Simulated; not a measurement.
Relaxing Al2Zn

Level of theory: DFT PBE, scalar-relativistic, plane waves, PAW. Cutoff 420 eV, Γ-centred k mesh, Gaussian smearing, no spin polarisation in the final step.

The start is a random cell of Al2Zn with space group Fmm2 (No. 42), drawn with lower limits on the distances.

```xyz
6
Lattice="0.0000 4.1746 2.7625 4.1355 0.0000 2.7625 4.1355 4.1746 0.0000" Properties=species:S:1:pos:R:3 pbc="T T T"
Al    4.9500    2.0873    2.7625
Al    3.3211    6.2619    2.7625
Al    4.9500    6.2619    2.7625
Al    3.3211    2.0873    2.7625
Zn    1.6360    4.1746    3.6833
Zn    6.6351    4.1746    3.6833
```

Cell and atoms relax at zero pressure; the relaxation can't lower the symmetry of the start. After a coarse first stage the cell is made exact in the group found at 0.06 Å.

Energies over the elements count from the elements' standard structures at the same level, with no empirical corrections.

Question: Which crystal results?

Answer: It ends in P4/mmm (No. 123). Conventional cell: a = 2.842 Å, c = 6.504 Å. Al has 1 Al at 2.66 Å, 4 Zn at 2.78 Å and 4 Al at 2.84 Å; Zn has 8 Al at 2.78 Å and 4 Zn at 2.84 Å.

Space group P4/mmm (No. 123). a = 2.842 Å, b = 2.842 Å, c = 6.504 Å, α = 90.00°, β = 90.00°, γ = 90.00°
```
atom site symmetry x y z
  Al    2g       4mm  0.0000  0.0000  0.7954
  Zn    1d     4/mmm  0.5000  0.5000  0.5000
```

Question: What are its volume, energy, density and gap?

Answer: The volume per atom is 17.51 Å³ and the density is 3.77 g/cm³. The energy over the elements is 0.13 eV/atom. The gap on the 16×16×8 mesh is 0 eV (a metal).

The final run used a 16×16×8 mesh on its 3-atom cell and 0.10 eV smearing. The k mesh leaves about 4 meV/atom of noise in metals. Symmetry constrained the relaxation, so the result can be a saddle point. The steps took about 8 core-minutes in all.